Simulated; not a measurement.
Input for the program: R-CCSD(T)/aug-cc-pVDZ on H2O (SMILES O) with ghost functions, monomers drawn apart or pushed together.

Input:
```yaml
crystal:
  periodic: [false, false, false]
  atoms:
    - {symbol: O, position_ang: [0.08451706, -0.31129143, -0.10994372]}
    - {symbol: H, position_ang: [0.94369633, -0.13828417, -0.50903880]}
    - {symbol: H, position_ang: [-0.54012803, 0.24480787, -0.58740955]}
basis:
  gaussian:
    orbitals: aug-cc-pVDZ
    ghost_atoms:
      - {symbol: C, position_ang: [-0.06386317, -0.10423783, 3.42416050]}
      - {symbol: C, position_ang: [-0.09712389, 0.04131004, 4.61318999]}
      - {symbol: H, position_ang: [-0.03257254, -0.22749761, 2.36213527]}
      - {symbol: H, position_ang: [-0.12771733, 0.16617106, 5.66778218]}
magnetization: {spin_polarized: false}
correlation: {method: ccsd_t, electrons: outside_noble_gas}
scf: {lower_state_search: off}
```

The log:

```
WARN dft: RAYON_NUM_THREADS=1 ignored (pool sized by the plan → 1); use --threads N
Functional definition: HF
these checks for a lower state are left out or cut short: stability, starts, cluster_reference, orbital_swaps, neighbouring_geometries, increment
integrals: 0.12 GiB planned
807 factors; integrals over basis functions are off by at most 7.7e-4 eV
mean field: 0.14 GiB planned
mean field evaluation 1: about -2067.3178 eV, gradient 3.3e1 eV
mean field evaluation 2: about -2067.3172 eV, gradient 3.3e1 eV
mean field evaluation 4: about -2069.1805 eV, gradient 1.5e0 eV
mean field evaluation 8: about -2069.1882 eV, gradient 5.9e-4 eV
mean field -2069.18823507 eV, -76.0412650927 hartree, gradient 2.1e-6 eV, S^2 0.000000; 0 other end points of the search recorded, 0 dependent functions left out
1 core orbitals not correlated
reference -2069.18823507 eV, -76.0412650927 hartree; 4, 4 occupied and 100, 100 virtual orbitals, 807 factors
second order -5.99389776 eV of doubles, -0.00000000 eV of singles
coupled cluster: 0.40 GiB planned
cycle   1  -6.05041501 eV  change   -5.7e-2 eV  update   5.1e-2
cycle   2  -6.17079732 eV  change   -1.2e-1 eV  update   1.4e-2
cycle   3  -6.20673507 eV  change   -3.6e-2 eV  update   7.1e-3
cycle   4  -6.20447176 eV  change    2.3e-3 eV  update   1.3e-3
cycle   5  -6.20413134 eV  change    3.4e-4 eV  update   4.6e-4
cycle   6  -6.20426859 eV  change   -1.4e-4 eV  update   1.3e-4
cycle   7  -6.20423194 eV  change    3.7e-5 eV  update   4.2e-5
cycle   8  -6.20421488 eV  change    1.7e-5 eV  update   1.3e-5
cycle   9  -6.20421318 eV  change    1.7e-6 eV  update   4.6e-6
perturbative correction -0.14497787 eV, -0.0053278385 hartree
Total energy: -2075.53742612 eV, -76.2745935602 hartree
Checks for a lower state left out: stability, starts, cluster_reference, orbital_swaps, neighbouring_geometries, increment
```

The calculation finished and met its thresholds.

Cost: about 2.3 core-seconds (a rough figure).
